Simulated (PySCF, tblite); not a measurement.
# C₃H₆S₂: protonation, part 3 of 4

tblite 0.8.0 and PySCF 2.14.0. Atoms count from 0.

## 23. Single point (C3H6S2): BP86-D3(BJ)/def2-TZVP

Geometry: PBE0-D3(BJ)/def2-SVP.

Job settings and geometry (Å):

```
{"job": {"kind": "sp", "xc": "BP86", "basis": "def2-TZVP", "d3": "d3bj", "grid": 2}, "charge": 0, "multiplicity": 1}
C     -0.033567    -0.527341     0.523374
C      1.278143     0.063272    -0.018091
S      0.936708     1.549411    -1.046480
S     -1.034353     1.783898    -0.381028
C     -1.231538    -0.016111    -0.267700
H     -0.157768    -0.225581     1.573748
H      0.006365    -1.628842     0.498645
H      1.961247     0.324221     0.802977
H      1.797120    -0.637481    -0.688753
H     -2.184275    -0.218848     0.245866
H     -1.272155    -0.444101    -1.281989
```

The program printed:

```text
coarse grid: 10232 points
cycle   1  E = -914.4514105937  dE =  3.729e-01  |g| = 3.929e-01  |ddm| = 2.702e+00
cycle   2  E = -914.3868771949  dE =  6.453e-02  |g| = 6.345e-01  |ddm| = 1.132e+00
cycle   3  E = -914.4890773446  dE = -1.022e-01  |g| = 1.135e-01  |ddm| = 6.162e-01
cycle   4  E = -914.4923795923  dE = -3.302e-03  |g| = 4.680e-02  |ddm| = 2.375e-01
cycle   5  E = -914.4929488130  dE = -5.692e-04  |g| = 1.344e-02  |ddm| = 7.711e-02
cycle   6  E = -914.4929959127  dE = -4.710e-05  |g| = 2.054e-03  |ddm| = 1.538e-02
cycle   7  E = -914.4929967204  dE = -8.077e-07  |g| = 1.015e-03  |ddm| = 2.804e-03
final grid: 89352 points
cycle   8  E = -914.4879142902  dE = -5.238e-05  |g| = 6.095e-03  |ddm| = 4.556e-02
cycle   9  E = -914.4878932364  dE =  2.105e-05  |g| = 1.039e-02  |ddm| = 1.200e-02
cycle  10  E = -914.4879204399  dE = -2.720e-05  |g| = 1.846e-03  |ddm| = 9.685e-03
cycle  11  E = -914.4879214561  dE = -1.016e-06  |g| = 3.436e-04  |ddm| = 2.524e-03
cycle  12  E = -914.4879214932  dE = -3.709e-08  |g| = 1.148e-04  |ddm| = 4.169e-04
cycle  13  E = -914.4879214965  dE = -3.287e-09  |g| = 3.649e-05  |ddm| = 1.599e-04
converged SCF energy = -914.4879214965
```

Wall time 28 s (1 thread of Arm Neoverse N1, shared host); peak memory 0.49 GiB.

## 24. Single point (C₃H₇S₂+): BP86-D3(BJ)/def2-TZVP

Geometry: PBE0-D3(BJ)/def2-SVP.

Job settings and geometry (Å):

```
{"job": {"kind": "sp", "xc": "BP86", "basis": "def2-TZVP", "d3": "d3bj", "grid": 2}, "charge": 1, "multiplicity": 1}
C      0.026119    -0.376781     0.538711
C      1.259786     0.117465    -0.190171
S      0.917577     1.835923    -0.720226
S     -1.133909     1.569298    -1.037507
C     -1.202499    -0.129704    -0.318415
H     -0.068408     0.123558     1.515433
H      0.132220    -1.455786     0.738003
H      2.180455     0.146292     0.412948
H      1.462555    -0.419824    -1.129724
H     -2.131053    -0.174480     0.269426
H     -1.272976    -0.830796    -1.161950
H      0.920282     2.410786     0.519620
```

The program printed:

```text
coarse grid: 10848 points
cycle   1  E = -914.7746578078  dE =  6.963e-01  |g| = 4.310e-01  |ddm| = 2.713e+00
cycle   2  E = -914.6214220871  dE =  1.532e-01  |g| = 8.365e-01  |ddm| = 1.128e+00
cycle   3  E = -914.8191122748  dE = -1.977e-01  |g| = 1.074e-01  |ddm| = 7.972e-01
cycle   4  E = -914.8219849873  dE = -2.873e-03  |g| = 4.464e-02  |ddm| = 1.316e-01
cycle   5  E = -914.8224673162  dE = -4.823e-04  |g| = 1.648e-02  |ddm| = 5.083e-02
cycle   6  E = -914.8225407471  dE = -7.343e-05  |g| = 4.802e-03  |ddm| = 2.594e-02
cycle   7  E = -914.8225449325  dE = -4.185e-06  |g| = 1.755e-03  |ddm| = 6.861e-03
final grid: 94720 points
cycle   8  E = -914.8163591665  dE = -6.345e-05  |g| = 5.321e-03  |ddm| = 6.402e-02
cycle   9  E = -914.8163493831  dE =  9.783e-06  |g| = 7.657e-03  |ddm| = 9.371e-03
cycle  10  E = -914.8163632225  dE = -1.384e-05  |g| = 1.745e-03  |ddm| = 7.266e-03
cycle  11  E = -914.8163641017  dE = -8.792e-07  |g| = 5.419e-04  |ddm| = 2.067e-03
cycle  12  E = -914.8163641663  dE = -6.452e-08  |g| = 8.786e-05  |ddm| = 4.742e-04
cycle  13  E = -914.8163641679  dE = -1.656e-09  |g| = 3.544e-05  |ddm| = 1.078e-04
converged SCF energy = -914.8163641679
```

Wall time 30 s (1 thread of Arm Neoverse N1, shared host); peak memory 0.5 GiB.

## 25. Protonation: BP86-D3(BJ)/def2-TZVP

This step combines the energies above: geometries from PBE0-D3(BJ)/def2-SVP, zero-point and thermal terms from PBE0-D3(BJ)/def2-SVP.

Job settings and geometry (Å):

```
{"job": {"kind": "pa", "geom": {"xc": "PBE0", "basis": "def2-SVP", "d3": "d3bj", "grid": 1}, "hess": 1, "level": {"xc": "BP86", "basis": "def2-TZVP", "d3": "d3bj"}}, "charge": 0, "multiplicity": 1}
C     -0.033567    -0.527341     0.523374
C      1.278143     0.063272    -0.018091
S      0.936708     1.549411    -1.046480
S     -1.034353     1.783898    -0.381028
C     -1.231538    -0.016111    -0.267700
H     -0.157768    -0.225581     1.573748
H      0.006365    -1.628842     0.498645
H      1.961247     0.324221     0.802977
H      1.797120    -0.637481    -0.688753
H     -2.184275    -0.218848     0.245866
H     -1.272155    -0.444101    -1.281989
```

Output (the driver's rows laid out field by field):

```text
protonation site by site, BP86-D3(BJ)/def2-TZVP // PBE0-D3(BJ)/def2-SVP

row 1
  formula                 C3H7S2
  charge                  1
  multiplicity            1
  smiles                  C1CS[SH+]C1
  kept                    yes
  pieces                  1
  point_group             C1
  atom                    2
  element                 S
  electronic              862.33
  enthalpy                841.98
  free_energy             809.73
  share_gas               1.0
```

Run time: 58 s. Hardware: 1 thread of Arm Neoverse N1, shared host; peak memory 0.5 GiB.

Energy given off on adding a proton (kJ/mol, gas phase, 298 K for the thermal columns):

| site | product | electronic | enthalpy | free energy |
| --- | --- | --- | --- | --- |
| S2 | C1CS[SH+]C1 | 862.3 | 842.0 | 809.7 |

## 26. Single point (C₃H₆S₂): PBE-D3(BJ)/def2-TZVP

Geometry: PBE0-D3(BJ)/def2-SVP.

Settings changed since step 25:

```diff
@@ -1,2 +1,2 @@
-{"job": {"kind": "pa", "geom": {"xc": "PBE0", "basis": "def2-SVP", "d3": "d3bj", "grid": 1}, "hess": 1, "level": {"xc": "BP86", "basis": "def2-TZVP", "d3": "d3bj"}}, "charge": 0, "multiplicity": 1}
+{"job": {"kind": "sp", "xc": "PBE", "basis": "def2-TZVP", "d3": "d3bj", "grid": 2}, "charge": 0, "multiplicity": 1}
 C     -0.033567    -0.527341     0.523374
```

The program printed:

```text
coarse grid: 10232 points
cycle   1  E = -913.8570301650  dE =  3.732e-01  |g| = 4.055e-01  |ddm| = 2.705e+00
cycle   2  E = -913.7812823560  dE =  7.575e-02  |g| = 6.712e-01  |ddm| = 1.277e+00
cycle   3  E = -913.8969590584  dE = -1.157e-01  |g| = 1.151e-01  |ddm| = 6.909e-01
cycle   4  E = -913.9003656802  dE = -3.407e-03  |g| = 4.847e-02  |ddm| = 2.664e-01
cycle   5  E = -913.9009843250  dE = -6.186e-04  |g| = 1.342e-02  |ddm| = 8.450e-02
cycle   6  E = -913.9010306722  dE = -4.635e-05  |g| = 2.201e-03  |ddm| = 1.590e-02
cycle   7  E = -913.9010316046  dE = -9.324e-07  |g| = 1.070e-03  |ddm| = 3.092e-03
final grid: 89352 points
cycle   8  E = -913.8950468515  dE = -3.891e-05  |g| = 1.524e-02  |ddm| = 5.667e-02
cycle   9  E = -913.8948898294  dE =  1.570e-04  |g| = 2.827e-02  |ddm| = 3.320e-02
cycle  10  E = -913.8950922869  dE = -2.025e-04  |g| = 3.586e-03  |ddm| = 2.728e-02
cycle  11  E = -913.8950961137  dE = -3.827e-06  |g| = 5.497e-04  |ddm| = 4.933e-03
cycle  12  E = -913.8950961852  dE = -7.156e-08  |g| = 1.886e-04  |ddm| = 6.100e-04
cycle  13  E = -913.8950961942  dE = -8.951e-09  |g| = 6.056e-05  |ddm| = 2.625e-04
converged SCF energy = -913.8950961942
```

Run time: 27 s. Hardware: 1 thread of Arm Neoverse N1, shared host; peak memory 0.5 GiB.

## 27. Single point (C₃H₇S₂+): PBE-D3(BJ)/def2-TZVP

Geometry: PBE0-D3(BJ)/def2-SVP.

Job settings and geometry (Å):

```
{"job": {"kind": "sp", "xc": "PBE", "basis": "def2-TZVP", "d3": "d3bj", "grid": 2}, "charge": 1, "multiplicity": 1}
C      0.026119    -0.376781     0.538711
C      1.259786     0.117465    -0.190171
S      0.917577     1.835923    -0.720226
S     -1.133909     1.569298    -1.037507
C     -1.202499    -0.129704    -0.318415
H     -0.068408     0.123558     1.515433
H      0.132220    -1.455786     0.738003
H      2.180455     0.146292     0.412948
H      1.462555    -0.419824    -1.129724
H     -2.131053    -0.174480     0.269426
H     -1.272976    -0.830796    -1.161950
H      0.920282     2.410786     0.519620
```

The program printed:

```text
coarse grid: 10848 points
cycle   1  E = -914.1795998502  dE =  6.923e-01  |g| = 4.438e-01  |ddm| = 2.711e+00
cycle   2  E = -914.0146889970  dE =  1.649e-01  |g| = 8.658e-01  |ddm| = 1.129e+00
cycle   3  E = -914.2258895025  dE = -2.112e-01  |g| = 1.091e-01  |ddm| = 8.173e-01
cycle   4  E = -914.2288715655  dE = -2.982e-03  |g| = 4.525e-02  |ddm| = 1.365e-01
cycle   5  E = -914.2293677725  dE = -4.962e-04  |g| = 1.660e-02  |ddm| = 5.042e-02
cycle   6  E = -914.2294396772  dE = -7.190e-05  |g| = 4.940e-03  |ddm| = 2.561e-02
cycle   7  E = -914.2294455884  dE = -5.911e-06  |g| = 1.790e-03  |ddm| = 7.164e-03
final grid: 94720 points
cycle   8  E = -914.2224385085  dE = -5.828e-05  |g| = 1.355e-02  |ddm| = 7.208e-02
cycle   9  E = -914.2223307278  dE =  1.078e-04  |g| = 2.370e-02  |ddm| = 2.578e-02
cycle  10  E = -914.2224726564  dE = -1.419e-04  |g| = 3.359e-03  |ddm| = 2.060e-02
cycle  11  E = -914.2224760122  dE = -3.356e-06  |g| = 7.405e-04  |ddm| = 3.681e-03
cycle  12  E = -914.2224761506  dE = -1.384e-07  |g| = 1.985e-04  |ddm| = 7.464e-04
cycle  13  E = -914.2224761601  dE = -9.532e-09  |g| = 6.617e-05  |ddm| = 2.787e-04
converged SCF energy = -914.2224761601
```

Wall time 30 s (1 thread of Arm Neoverse N1, shared host); peak memory 0.51 GiB.

## 28. Protonation: PBE-D3(BJ)/def2-TZVP

This step combines the energies above: geometries from PBE0-D3(BJ)/def2-SVP, zero-point and thermal terms from PBE0-D3(BJ)/def2-SVP.

Job settings and geometry (Å):

```
{"job": {"kind": "pa", "geom": {"xc": "PBE0", "basis": "def2-SVP", "d3": "d3bj", "grid": 1}, "hess": 1, "level": {"xc": "PBE", "basis": "def2-TZVP", "d3": "d3bj"}}, "charge": 0, "multiplicity": 1}
C     -0.033567    -0.527341     0.523374
C      1.278143     0.063272    -0.018091
S      0.936708     1.549411    -1.046480
S     -1.034353     1.783898    -0.381028
C     -1.231538    -0.016111    -0.267700
H     -0.157768    -0.225581     1.573748
H      0.006365    -1.628842     0.498645
H      1.961247     0.324221     0.802977
H      1.797120    -0.637481    -0.688753
H     -2.184275    -0.218848     0.245866
H     -1.272155    -0.444101    -1.281989
```

Output (the driver's rows laid out field by field):

```text
protonation site by site, PBE-D3(BJ)/def2-TZVP // PBE0-D3(BJ)/def2-SVP

row 1
  formula                 C3H7S2
  charge                  1
  multiplicity            1
  smiles                  C1CS[SH+]C1
  kept                    yes
  pieces                  1
  point_group             C1
  atom                    2
  element                 S
  electronic              859.54
  enthalpy                839.19
  free_energy             806.94
  share_gas               1.0
```

It took 57 s on 1 thread of Arm Neoverse N1, shared host; peak memory 0.51 GiB.

Energy given off on adding a proton (kJ/mol, gas phase, 298 K for the thermal columns):

| site | product | electronic | enthalpy | free energy |
| --- | --- | --- | --- | --- |
| S2 | C1CS[SH+]C1 | 859.5 | 839.2 | 806.9 |

## 29. Single point (C3H6S2): LDA/def2-TZVP

Geometry: PBE0-D3(BJ)/def2-SVP.

Settings changed since step 28:

```diff
@@ -1,2 +1,2 @@
-{"job": {"kind": "pa", "geom": {"xc": "PBE0", "basis": "def2-SVP", "d3": "d3bj", "grid": 1}, "hess": 1, "level": {"xc": "PBE", "basis": "def2-TZVP", "d3": "d3bj"}}, "charge": 0, "multiplicity": 1}
+{"job": {"kind": "sp", "xc": "LDA", "basis": "def2-TZVP", "grid": 2}, "charge": 0, "multiplicity": 1}
 C     -0.033567    -0.527341     0.523374
```

The program printed:

```text
coarse grid: 10232 points
cycle   1  E = -910.5261163618  dE =  3.655e-01  |g| = 4.529e-01  |ddm| = 2.733e+00
cycle   2  E = -910.4312796068  dE =  9.484e-02  |g| = 7.451e-01  |ddm| = 1.343e+00
cycle   3  E = -910.5721092897  dE = -1.408e-01  |g| = 1.337e-01  |ddm| = 7.568e-01
cycle   4  E = -910.5763209373  dE = -4.212e-03  |g| = 6.495e-02  |ddm| = 3.244e-01
cycle   5  E = -910.5774661151  dE = -1.145e-03  |g| = 1.556e-02  |ddm| = 1.162e-01
cycle   6  E = -910.5775266898  dE = -6.057e-05  |g| = 2.984e-03  |ddm| = 1.829e-02
cycle   7  E = -910.5775285005  dE = -1.811e-06  |g| = 1.288e-03  |ddm| = 3.897e-03
final grid: 89352 points
cycle   8  E = -910.5614211642  dE = -4.398e-05  |g| = 4.560e-03  |ddm| = 4.213e-02
cycle   9  E = -910.5614048498  dE =  1.631e-05  |g| = 8.823e-03  |ddm| = 1.644e-02
cycle  10  E = -910.5614263855  dE = -2.154e-05  |g| = 1.205e-03  |ddm| = 1.028e-02
cycle  11  E = -910.5614268301  dE = -4.446e-07  |g| = 3.506e-04  |ddm| = 2.233e-03
cycle  12  E = -910.5614268583  dE = -2.822e-08  |g| = 9.842e-05  |ddm| = 5.081e-04
cycle  13  E = -910.5614268608  dE = -2.531e-09  |g| = 1.762e-05  |ddm| = 1.229e-04
converged SCF energy = -910.5614268608
```

It took 23 s on 1 thread of Arm Neoverse N1, shared host; peak memory 0.51 GiB.

## 30. Single point (C3H7S2+): LDA/def2-TZVP

Geometry: PBE0-D3(BJ)/def2-SVP.

Job settings and geometry (Å):

```
{"job": {"kind": "sp", "xc": "LDA", "basis": "def2-TZVP", "grid": 2}, "charge": 1, "multiplicity": 1}
C      0.026119    -0.376781     0.538711
C      1.259786     0.117465    -0.190171
S      0.917577     1.835923    -0.720226
S     -1.133909     1.569298    -1.037507
C     -1.202499    -0.129704    -0.318415
H     -0.068408     0.123558     1.515433
H      0.132220    -1.455786     0.738003
H      2.180455     0.146292     0.412948
H      1.462555    -0.419824    -1.129724
H     -2.131053    -0.174480     0.269426
H     -1.272976    -0.830796    -1.161950
H      0.920282     2.410786     0.519620
```

The program printed:

```text
coarse grid: 10848 points
cycle   1  E = -910.8406447000  dE =  6.863e-01  |g| = 4.775e-01  |ddm| = 2.737e+00
cycle   2  E = -910.6597570257  dE =  1.809e-01  |g| = 9.122e-01  |ddm| = 1.231e+00
cycle   3  E = -910.8887027757  dE = -2.289e-01  |g| = 1.321e-01  |ddm| = 8.801e-01
cycle   4  E = -910.8930807363  dE = -4.378e-03  |g| = 5.681e-02  |ddm| = 1.720e-01
cycle   5  E = -910.8938728136  dE = -7.921e-04  |g| = 1.919e-02  |ddm| = 6.045e-02
cycle   6  E = -910.8939647113  dE = -9.190e-05  |g| = 6.483e-03  |ddm| = 3.457e-02
cycle   7  E = -910.8939750728  dE = -1.036e-05  |g| = 2.303e-03  |ddm| = 1.081e-02
cycle   8  E = -910.8939764209  dE = -1.348e-06  |g| = 3.435e-04  |ddm| = 2.330e-03
final grid: 94720 points
cycle   9  E = -910.8768083447  dE = -5.659e-05  |g| = 3.540e-03  |ddm| = 6.539e-02
cycle  10  E = -910.8768029249  dE =  5.420e-06  |g| = 5.723e-03  |ddm| = 6.417e-03
cycle  11  E = -910.8768108666  dE = -7.942e-06  |g| = 1.101e-03  |ddm| = 5.656e-03
cycle  12  E = -910.8768112276  dE = -3.610e-07  |g| = 2.603e-04  |ddm| = 1.755e-03
cycle  13  E = -910.8768112438  dE = -1.618e-08  |g| = 7.327e-05  |ddm| = 2.677e-04
cycle  14  E = -910.8768112450  dE = -1.260e-09  |g| = 1.381e-05  |ddm| = 6.349e-05
converged SCF energy = -910.8768112450
```

Run time: 26 s. Hardware: 1 thread of Arm Neoverse N1, shared host; peak memory 0.51 GiB.

## 31. Protonation: LDA/def2-TZVP

This step combines the energies above: geometries from PBE0-D3(BJ)/def2-SVP, zero-point and thermal terms from PBE0-D3(BJ)/def2-SVP.

Job settings and geometry (Å):

```
{"job": {"kind": "pa", "geom": {"xc": "PBE0", "basis": "def2-SVP", "d3": "d3bj", "grid": 1}, "hess": 1, "level": {"xc": "LDA", "basis": "def2-TZVP"}}, "charge": 0, "multiplicity": 1}
C     -0.033567    -0.527341     0.523374
C      1.278143     0.063272    -0.018091
S      0.936708     1.549411    -1.046480
S     -1.034353     1.783898    -0.381028
C     -1.231538    -0.016111    -0.267700
H     -0.157768    -0.225581     1.573748
H      0.006365    -1.628842     0.498645
H      1.961247     0.324221     0.802977
H      1.797120    -0.637481    -0.688753
H     -2.184275    -0.218848     0.245866
H     -1.272155    -0.444101    -1.281989
```

Output (the driver's rows laid out field by field):

```text
protonation site by site, LDA/def2-TZVP // PBE0-D3(BJ)/def2-SVP

row 1
  formula                 C3H7S2
  charge                  1
  multiplicity            1
  smiles                  C1CS[SH+]C1
  kept                    yes
  pieces                  1
  point_group             C1
  atom                    2
  element                 S
  electronic              828.04
  enthalpy                807.69
  free_energy             775.45
  share_gas               1.0
```

Run time: 49 s. Hardware: 1 thread of Arm Neoverse N1, shared host; peak memory 0.51 GiB.

Energy given off on adding a proton (kJ/mol, gas phase, 298 K for the thermal columns):

| site | product | electronic | enthalpy | free energy |
| --- | --- | --- | --- | --- |
| S2 | C1CS[SH+]C1 | 828.0 | 807.7 | 775.5 |

## 32. Single point (C3H6S2): wB97X-D3(BJ)/def2-TZVP

Geometry: PBE0-D3(BJ)/def2-SVP.

Settings changed since step 31:

```diff
@@ -1,2 +1,2 @@
-{"job": {"kind": "pa", "geom": {"xc": "PBE0", "basis": "def2-SVP", "d3": "d3bj", "grid": 1}, "hess": 1, "level": {"xc": "LDA", "basis": "def2-TZVP"}}, "charge": 0, "multiplicity": 1}
+{"job": {"kind": "sp", "xc": "wB97X", "basis": "def2-TZVP", "d3": "d3bj", "grid": 2}, "charge": 0, "multiplicity": 1}
 C     -0.033567    -0.527341     0.523374
```

The program printed:

```text
coarse grid: 10232 points
cycle   1  E = -914.4520781269  dE =  6.863e-01  |g| = 2.842e-01  |ddm| = 2.582e+00
cycle   2  E = -914.4716687851  dE = -1.959e-02  |g| = 1.963e-01  |ddm| = 5.383e-01
cycle   3  E = -914.4808262449  dE = -9.157e-03  |g| = 4.846e-02  |ddm| = 1.768e-01
cycle   4  E = -914.4815547399  dE = -7.285e-04  |g| = 1.031e-02  |ddm| = 6.166e-02
cycle   5  E = -914.4816055060  dE = -5.077e-05  |g| = 2.858e-03  |ddm| = 2.613e-02
cycle   6  E = -914.4816097521  dE = -4.246e-06  |g| = 1.234e-03  |ddm| = 8.182e-03
final grid: 89352 points
cycle   7  E = -914.4798018905  dE = -3.415e-05  |g| = 3.410e-03  |ddm| = 2.858e-02
cycle   8  E = -914.4798028107  dE = -9.202e-07  |g| = 2.875e-03  |ddm| = 4.723e-03
cycle   9  E = -914.4798047237  dE = -1.913e-06  |g| = 2.572e-04  |ddm| = 2.157e-03
cycle  10  E = -914.4798047470  dE = -2.322e-08  |g| = 1.262e-04  |ddm| = 5.549e-04
cycle  11  E = -914.4798047519  dE = -4.929e-09  |g| = 2.566e-05  |ddm| = 1.742e-04
converged SCF energy = -914.4798047519
```

Run time: 16 s. Hardware: 1 thread of Arm Neoverse N1, shared host; peak memory 0.69 GiB.

## 33. Single point (C₃H₇S₂+): wB97X-D3(BJ)/def2-TZVP

Geometry: PBE0-D3(BJ)/def2-SVP.

Job settings and geometry (Å):

```
{"job": {"kind": "sp", "xc": "wB97X", "basis": "def2-TZVP", "d3": "d3bj", "grid": 2}, "charge": 1, "multiplicity": 1}
C      0.026119    -0.376781     0.538711
C      1.259786     0.117465    -0.190171
S      0.917577     1.835923    -0.720226
S     -1.133909     1.569298    -1.037507
C     -1.202499    -0.129704    -0.318415
H     -0.068408     0.123558     1.515433
H      0.132220    -1.455786     0.738003
H      2.180455     0.146292     0.412948
H      1.462555    -0.419824    -1.129724
H     -2.131053    -0.174480     0.269426
H     -1.272976    -0.830796    -1.161950
H      0.920282     2.410786     0.519620
```

The program printed:

```text
coarse grid: 10848 points
cycle   1  E = -914.7402208628  dE =  1.095e+00  |g| = 4.598e-01  |ddm| = 2.590e+00
cycle   2  E = -914.7812530446  dE = -4.103e-02  |g| = 3.543e-01  |ddm| = 8.356e-01
cycle   3  E = -914.8106911867  dE = -2.944e-02  |g| = 4.183e-02  |ddm| = 3.150e-01
cycle   4  E = -914.8112320579  dE = -5.409e-04  |g| = 1.664e-02  |ddm| = 7.850e-02
cycle   5  E = -914.8113099066  dE = -7.785e-05  |g| = 4.461e-03  |ddm| = 2.542e-02
cycle   6  E = -914.8113189362  dE = -9.030e-06  |g| = 1.681e-03  |ddm| = 7.542e-03
final grid: 94720 points
cycle   7  E = -914.8088029868  dE = -3.705e-05  |g| = 3.965e-03  |ddm| = 3.017e-02
cycle   8  E = -914.8088043129  dE = -1.326e-06  |g| = 3.354e-03  |ddm| = 5.724e-03
cycle   9  E = -914.8088069039  dE = -2.591e-06  |g| = 2.499e-04  |ddm| = 2.674e-03
cycle  10  E = -914.8088069314  dE = -2.745e-08  |g| = 1.260e-04  |ddm| = 6.039e-04
cycle  11  E = -914.8088069368  dE = -5.351e-09  |g| = 2.890e-05  |ddm| = 1.865e-04
converged SCF energy = -914.8088069368
```

Run time: 17 s. Hardware: 1 thread of Arm Neoverse N1, shared host; peak memory 0.76 GiB.

## 34. Protonation: wB97X-D3(BJ)/def2-TZVP

This step combines the energies above: geometries from PBE0-D3(BJ)/def2-SVP, zero-point and thermal terms from PBE0-D3(BJ)/def2-SVP.

Job settings and geometry (Å):

```
{"job": {"kind": "pa", "geom": {"xc": "PBE0", "basis": "def2-SVP", "d3": "d3bj", "grid": 1}, "hess": 1, "level": {"xc": "wB97X", "basis": "def2-TZVP", "d3": "d3bj"}}, "charge": 0, "multiplicity": 1}
C     -0.033567    -0.527341     0.523374
C      1.278143     0.063272    -0.018091
S      0.936708     1.549411    -1.046480
S     -1.034353     1.783898    -0.381028
C     -1.231538    -0.016111    -0.267700
H     -0.157768    -0.225581     1.573748
H      0.006365    -1.628842     0.498645
H      1.961247     0.324221     0.802977
H      1.797120    -0.637481    -0.688753
H     -2.184275    -0.218848     0.245866
H     -1.272155    -0.444101    -1.281989
```

Output (the driver's rows laid out field by field):

```text
protonation site by site, wB97X-D3(BJ)/def2-TZVP // PBE0-D3(BJ)/def2-SVP

row 1
  formula                 C3H7S2
  charge                  1
  multiplicity            1
  smiles                  C1CS[SH+]C1
  kept                    yes
  pieces                  1
  point_group             C1
  atom                    2
  element                 S
  electronic              863.8
  enthalpy                843.45
  free_energy             811.2
  share_gas               1.0
```

Run time: 33 s. Hardware: 1 thread of Arm Neoverse N1, shared host; peak memory 0.76 GiB.

Energy given off on adding a proton (kJ/mol, gas phase, 298 K for the thermal columns):

| site | product | electronic | enthalpy | free energy |
| --- | --- | --- | --- | --- |
| S2 | C1CS[SH+]C1 | 863.8 | 843.5 | 811.2 |

[end of part 3 of 4]
